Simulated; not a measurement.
The input, for the program:

```yaml
crystal:
  periodic: [false, false, false]
  atoms:
    - {symbol: B, position_ang: [0.000000, 0.000000, 0.170490]}
    - {symbol: C, position_ang: [0.000000, 0.000000, -2.438637]}
    - {symbol: H, position_ang: [0.000000, 0.000000, 2.268147]}
basis:
  gaussian: {orbitals: "6-31++G**"}
hamiltonian: {xc: r2scan}
correlation: {method: fic_mrcisd_q, electrons: valence, active_space: {window: {electrons: 2, orbitals: 2}}}
scf: {lower_state_search: full}
```

```sh
$ dft run in.yaml --threads 1 --pin off --events-out ev --progress --plain --max-ram 2393MiB
```

Task: What does the program do with this input?

Result: Refused. The input was made wrong on purpose (active space on a functional), so the run isn't a sound calculation of what was asked.
```
Error: invalid value for `correlation.active_space`: it starts from restricted Hartree–Fock orbitals; set hamiltonian.xc: hf without magnetization.spin_polarized
```

The run behind this (3 atoms in its input) lasted 0.03 s of wall time on one thread of Arm Neoverse V1. The host was shared, so the time is rough. The program was a development build.
